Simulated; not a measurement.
A run for the program: U-CCSD(T)/cc-pVTZ on NO, 2S+1 = 2, a point of a bond scan (R = 2.290 Å).

Input:
```yaml
crystal:
  periodic: [false, false, false]
  atoms:
    - {symbol: N, position_ang: [-0.00000000, -0.00000000, -0.61062682]}
    - {symbol: O, position_ang: [0.00000000, 0.00000000, 1.67922374]}
basis:
  gaussian:
    orbitals: cc-pVTZ
magnetization: {spin_polarized: true, initial_magnetization: 1}
correlation: {method: ccsd_t, electrons: outside_noble_gas}
scf: {omitted_lower_state_checks: [cluster_reference]}
```

Q: What total energy does the run end on?

A: -129.4919 hartree (reference determinant -129.2085, T1 diagnostic 0.016). Its determinant has ⟨S²⟩ = 2.71, a mixture of spin states.

Q: How many basis functions does it have, and what does it roughly cost on one machine?

A: 60 functions; around 8 core-seconds (rough).
